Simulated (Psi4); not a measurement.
# CAM-B3LYP/cc-pVDZ run of Si2H5Cl (SMILES [SiH3][SiH2]Cl), part 2 of 2

Psi4 1.11.

## Step 3: The triplet: a single-point energy at UCAM-B3LYP/cc-pVDZ

clh5si2.json

```json
{
 "schema_name": "qcschema_input",
 "schema_version": 1,
 "molecule": {
  "schema_name": "qcschema_molecule",
  "schema_version": 2,
  "symbols": ["Si", "Si", "Cl", "H", "H", "H", "H", "H"],
  "geometry": [-1.33509151, 1.6663605, -0.73756011, 1.08356896, -1.77407489, 0.61586174, 4.59505804, -0.47791174, 1.71587132, -3.87960773, 0.77497668, -1.53634734, -0.06481761, 2.91150104, -2.91017823, -1.61477097, 3.50676477, 1.36457123, -0.07899055, -3.06664756, 2.81833754, 1.46869514, -3.64887217, -1.43600288],
  "molecular_charge": 0,
  "molecular_multiplicity": 3,
  "fix_symmetry": "c1",
  "fix_com": true,
  "fix_orientation": true
 },
 "driver": "energy",
 "model": {
  "method": "cam-b3lyp",
  "basis": "cc-pVDZ"
 },
 "keywords": {
  "reference": "uks",
  "puream": true,
  "e_convergence": 1e-09,
  "d_convergence": 1e-08,
  "scf_type": "pk",
  "dft_radial_points": 99,
  "dft_spherical_points": 590,
  "maxiter": 100
 }
}
```

Started as:

```
$ psi4 --qcschema clh5si2.json -n 1 --memory 2200MB
```

stdout:

```text
Psi4 1.11 release

   => Loading Basis Set <=

    Name: CC-PVDZ
    Role: ORBITAL
    Keyword: BASIS

         ---------------------------------------------------------
                                   SCF
                              UKS Reference
                        1 Threads,   2098 MiB Core
         ---------------------------------------------------------

  ==> Geometry <==

    Molecular point group: c1
    Full point group: C1

    Geometry (in Bohr), charge = 0, multiplicity = 3:

       Center              X                  Y                   Z               Mass
    ------------   -----------------  -----------------  -----------------  -----------------
         SI          -1.335091510000     1.666360500000    -0.737560110000    27.976926534650
         SI           1.083568960000    -1.774074890000     0.615861740000    27.976926534650
         CL           4.595058040000    -0.477911740000     1.715871320000    34.968852682000
         H           -3.879607730000     0.774976680000    -1.536347340000     1.007825032230
         H           -0.064817610000     2.911501040000    -2.910178230000     1.007825032230
         H           -1.614770970000     3.506764770000     1.364571230000     1.007825032230
         H           -0.078990550000    -3.066647560000     2.818337540000     1.007825032230
         H            1.468695140000    -3.648872170000    -1.436002880000     1.007825032230

  Running in c1 symmetry.

  Rotational constants: A =      0.34024  B =      0.05706  C =      0.05060 [cm^-1]
  Rotational constants: A =  10200.04310  B =   1710.55111  C =   1516.90963 [MHz]
  Nuclear repulsion =  191.508261892085386

  Charge       = 0
  Multiplicity = 3
  Electrons    = 50
  Nalpha       = 26
  Nbeta        = 24

  ==> Algorithm <==

  SCF Algorithm Type is PK.
  DIIS enabled.
  MOM disabled.
  Fractional occupation disabled.
  Guess Type is SAD.
  Energy threshold   = 1.00e-09
  Density threshold  = 1.00e-08
  Integral threshold = 1.00e-12

  ==> Primary Basis <==

  Basis Set: CC-PVDZ
    Blend: CC-PVDZ
    Number of shells: 39
    Number of basis functions: 79
    Number of Cartesian functions: 82
    Spherical Harmonics?: true
    Max angular momentum: 2

  ==> DFT Potential <==

   => LibXC <=

    Version 7.1.2

   => Composite Functional: CAM-B3LYP <=

    CAM-B3LYP Hyb-GGA Exchange-Correlation Functional

    Deriv               =              1
    GGA                 =           TRUE
    Meta                =          FALSE

    Exchange Hybrid     =           TRUE
    MP2 Hybrid          =          FALSE

   => Exchange Functionals <=

    0.3500         Becke 88 [omega = 0.3300]
    0.4600   Short-range recipe for B88 functional - erf [omega = 0.3300]

   => Exact (HF) Exchange <=

    0.4600            HF,LR [omega = 0.3300]
    0.1900               HF

   => Correlation Functionals <=

    0.1900   Vosko, Wilk & Nusair (VWN5)
    0.8100   Lee, Yang & Parr

   => LibXC Density Thresholds  <==

    XC_HYB_GGA_XC_CAM_B3LYP:  1.00E-14

   => Molecular Quadrature <=

    Radial Scheme          =       TREUTLER
    Pruning Scheme         =           NONE
    Nuclear Scheme         =       TREUTLER

    Blocking Scheme        =         OCTREE
    BS radius alpha        =              1
    Pruning alpha          =              1
    Radial Points          =             99
    Spherical Points       =            590
    Total Points           =         441089
    Total Blocks           =           3181
    Max Points             =            256
    Max Functions          =             79
    Weights Tolerance      =       1.00E-15

  ==> Integral Setup <==

  Using in-core PK algorithm.
   Calculation information:
      Number of atoms:                   8
      Number of AO shells:              39
      Number of primitives:            175
      Number of atomic orbitals:        82
      Number of basis functions:        79

      Integral cutoff                 1.00e-12
      Number of threads:                 1

  Performing in-core PK
  Using 14983140 doubles for integral storage.
  We computed 292983 shell quartets total.
  Whereas there are 304590 unique shell quartets.

  Computing range-separated integrals for PK
  We computed 292983 wK shell quartets total.
  Whereas there are 304590 wK unique shell quartets.

  ==> DiskJK: Disk-Based J/K Matrices <==

    J tasked:                  Yes
    K tasked:                  Yes
    wK tasked:                 Yes
    Omega:               3.300E-01
    Memory [MiB]:              703
    Schwarz Cutoff:          1E-12

  Cached 100.0% of DFT collocation blocks in 0.850 [GiB].

  Minimum eigenvalue in the overlap matrix is 6.8108812394E-03.
  Reciprocal condition number of the overlap matrix is 1.6518062943E-03.
    Using symmetric orthogonalization.

  ==> Pre-Iterations <==

  SCF Guess: Superposition of Atomic Densities via on-the-fly atomic UHF (no occupation information).

   -------------------------
    Irrep   Nso     Nmo
   -------------------------
     A         79      79
   -------------------------
    Total      79      79
   -------------------------

  ==> Iterations <==

                        Total Energy        Delta E     RMS |[F,P]|

   @UKS iter SAD: -1041.79698548302895   -1.04180e+03   0.00000e+00
   @UKS iter   1: -1041.98447362380080   -1.87488e-01   2.17335e-03 DIIS/ADIIS
   @UKS iter   2: -1042.00583003120710   -2.13564e-02   1.20640e-03 DIIS/ADIIS
   @UKS iter   3: -1042.01220753880671   -6.37751e-03   3.64740e-04 DIIS/ADIIS
   @UKS iter   4: -1042.01325095935908   -1.04342e-03   2.28199e-04 DIIS/ADIIS
   @UKS iter   5: -1042.01374417911597   -4.93220e-04   8.63848e-05 DIIS
   @UKS iter   6: -1042.01398712427499   -2.42945e-04   6.36858e-05 DIIS
   @UKS iter   7: -1042.01415391803857   -1.66794e-04   2.06218e-05 DIIS
   @UKS iter   8: -1042.01417455341334   -2.06354e-05   7.81883e-06 DIIS
   @UKS iter   9: -1042.01417790362257   -3.35021e-06   4.19344e-06 DIIS
   @UKS iter  10: -1042.01417922869132   -1.32507e-06   2.44551e-06 DIIS
   @UKS iter  11: -1042.01417965165706   -4.22966e-07   1.45873e-06 DIIS
   @UKS iter  12: -1042.01417982989642   -1.78239e-07   6.86511e-07 DIIS
   @UKS iter  13: -1042.01417986470756   -3.48111e-08   2.85169e-07 DIIS
   @UKS iter  14: -1042.01417986948741   -4.77985e-09   9.21398e-08 DIIS
   @UKS iter  15: -1042.01417986990373   -4.16321e-10   3.73783e-08 DIIS
   @UKS iter  16: -1042.01417986992533   -2.16005e-11   2.23779e-08 DIIS
   @UKS iter  17: -1042.01417986993397   -8.64020e-12   6.93142e-09 DIIS
  Energy and wave function converged.

  ==> Post-Iterations <==

   Electrons on quadrature grid:
      Nalpha   =   26.0000002970 ; deviation = 2.970e-07
      Nbeta    =   24.0000000649 ; deviation = 6.494e-08
      Ntotal   =   50.0000003620 ; deviation = 3.620e-07

   @Spin Contamination Metric:   4.893414872E-03
   @S^2 Expected:                2.000000000E+00
   @S^2 Observed:                2.004893415E+00
   @S   Expected:                1.000000000E+00
   @S   Observed:                1.000000000E+00

    Orbital Energies [Eh]
    ---------------------

    Alpha Occupied:

       1A   -101.611615     2A    -66.260182     3A    -66.253941
       4A     -9.533556     5A     -7.294531     6A     -7.291315
       7A     -7.286803     8A     -5.406517     9A     -5.400366
      10A     -3.770123    11A     -3.763597    12A     -3.762854
      13A     -3.762708    14A     -3.758947    15A     -3.756568
      16A     -0.922053    17A     -0.685338    18A     -0.601206
      19A     -0.473346    20A     -0.463144    21A     -0.444735
      22A     -0.434812    23A     -0.434041    24A     -0.382370
      25A     -0.381905    26A     -0.128208

    Alpha Virtual:

      27A      0.041541    28A      0.046077    29A      0.083751
      30A      0.087660    31A      0.112493    32A      0.118735
      33A      0.241073    34A      0.286261    35A      0.289582
      36A      0.309559    37A      0.313880    38A      0.316317
      39A      0.329083    40A      0.342579    41A      0.367923
      42A      0.466543    43A      0.472917    44A      0.476392
      45A      0.481907    46A      0.494887    47A      0.528544
      48A      0.536620    49A      0.564762    50A      0.612984
      51A      0.650843    52A      0.663984    53A      0.703176
      54A      0.768998    55A      0.797912    56A      0.815745
      57A      0.867834    58A      0.887687    59A      0.899642
      60A      0.927547    61A      0.951764    62A      0.961916
      63A      0.981163    64A      1.279781    65A      1.304316
      66A      1.371586    67A      1.426226    68A      1.426547
      69A      1.546838    70A      1.563011    71A      1.572025
      72A      1.675550    73A      1.694222    74A      1.695592
      75A      1.892119    76A      1.947398    77A      1.978892
      78A      2.040583    79A      2.088163

    Beta Occupied:

       1A   -101.608211     2A    -66.258659     3A    -66.251606
       4A     -9.529907     5A     -7.287887     6A     -7.285921
       7A     -7.284495     8A     -5.404616     9A     -5.397439
      10A     -3.764576    11A     -3.762641    12A     -3.761421
      13A     -3.757593    14A     -3.754953    15A     -3.754311
      16A     -0.900838    17A     -0.647640    18A     -0.580167
      19A     -0.452222    20A     -0.445936    21A     -0.424692
      22A     -0.417958    23A     -0.392263    24A     -0.372266

    Beta Virtual:

      25A     -0.192842    26A      0.046584    27A      0.059729
      28A      0.067400    29A      0.093775    30A      0.110013
      31A      0.122747    32A      0.127073    33A      0.259372
      34A      0.291714    35A      0.299166    36A      0.323981
      37A      0.324251    38A      0.339439    39A      0.344030
      40A      0.356634    41A      0.392044    42A      0.482462
      43A      0.482939    44A      0.488175    45A      0.490913
      46A      0.506645    47A      0.538258    48A      0.549765
      49A      0.576217    50A      0.621037    51A      0.665014
      52A      0.672139    53A      0.721577    54A      0.785575
      55A      0.812638    56A      0.833808    57A      0.886578
      58A      0.900838    59A      0.908908    60A      0.944973
      61A      0.972261    62A      0.978725    63A      0.993592
      64A      1.288987    65A      1.319156    66A      1.380223
      67A      1.436286    68A      1.440623    69A      1.556958
      70A      1.572666    71A      1.583005    72A      1.685523
      73A      1.704250    74A      1.707712    75A      1.900991
      76A      1.957891    77A      1.986998    78A      2.053148
      79A      2.096313

    Final Occupation by Irrep:
              A
    DOCC [    24 ]
    SOCC [     2 ]
    NA   [    26 ]
    NB   [    24 ]

  @UKS Final Energy: -1042.01417986993397

   => Energetics <=

    Nuclear Repulsion Energy =            191.5082618920853861
    One-Electron Energy =               -1821.5277142221227678
    Two-Electron Energy =                 642.6509147083746711
    DFT Exchange-Correlation Energy =     -54.6456422482711304
    Empirical Dispersion Energy =           0.0000000000000000
    VV10 Nonlocal Energy =                  0.0000000000000000
    Total Energy =                      -1042.0141798699339688

  UHF NO Occupations:
  HONO-2 :   24  A 1.9988347
  HONO-1 :   25  A 1.0000000
  HONO-0 :   26  A 1.0000000
  LUNO+0 :   27  A 0.0011653
  LUNO+1 :   28  A 0.0006004
  LUNO+2 :   29  A 0.0003658
  LUNO+3 :   30  A 0.0001434

Computation Completed

Properties will be evaluated at   0.000000,   0.000000,   0.000000 [a0]

Properties computed using the SCF density matrix

 Multipole Moments:

 ------------------------------------------------------------------------------------
     Multipole            Electronic (a.u.)      Nuclear  (a.u.)        Total (a.u.)
 ------------------------------------------------------------------------------------

 L = 1.  Multiply by 2.5417464519 to convert [e a0] to [Debye]
 Dipole X            :        -70.8903900           70.4251793           -0.4652108
 Dipole Y            :          9.4007333           -9.1547783            0.2459551
 Dipole Z            :        -25.9691149           25.7664156           -0.2026993
 Magnitude           :                                                    0.5639166

 ------------------------------------------------------------------------------------

	total time  =         50 seconds =       0.83 minutes

    Psi4 run time: 0:00:50.16
```

The result, in JSON:

```text
{
 "driver": "energy",
 "model": {
  "method": "cam-b3lyp",
  "basis": "cc-pVDZ"
 },
 "success": true,
 "return_result": -1042.014179869934,
 "properties": {
  "calcinfo_nbasis": 79,
  "calcinfo_nmo": 79,
  "calcinfo_nalpha": 26,
  "calcinfo_nbeta": 24,
  "calcinfo_natom": 8,
  "nuclear_repulsion_energy": 191.5082618920854,
  "return_energy": -1042.014179869934,
  "scf_one_electron_energy": -1821.5277142221228,
  "scf_two_electron_energy": 642.6509147083747,
  "scf_xc_energy": -54.64564224827113,
  "scf_dipole_moment": [-0.46521078946797445, 0.24595506356247654, -0.2026993153632688],
  "scf_total_energy": -1042.014179869934,
  "scf_iterations": 17
 }
}
```

Run time: 52 s. Hardware: 1 thread of Intel Xeon Platinum 8488C (Sapphire Rapids), shared host; peak memory 1.3 GiB.

## Step 4: Outcome

The summary covers parts 1 to 2.

At CAM-B3LYP/cc-pVDZ:

| quantity | value |
| --- | --- |
| singlet: total energy | -1042.23639 Eh |
| singlet: dipole moment | 1.53 D |
| singlet: HOMO energy | -9.40 eV |
| singlet: LUMO energy | 0.82 eV |
| singlet: HOMO–LUMO gap | 10.23 eV |
| singlet: largest force on an atom | 0.641 eV/Å |
| triplet: total energy | -1042.01418 Eh |
| triplet: dipole moment | 1.43 D |
| triplet: HOMO energy (highest over α and β) | -3.49 eV |
| triplet: ⟨S²⟩ | 2.005 |
| vertical energy of the triplet above the singlet | 6.047 eV |

**Reading.** At this shape the triplet lies 6.05 eV (139 kcal/mol) above the singlet. The largest force (singlet) is 0.64 eV/Å: the shape isn't a stationary point for this species at this level.
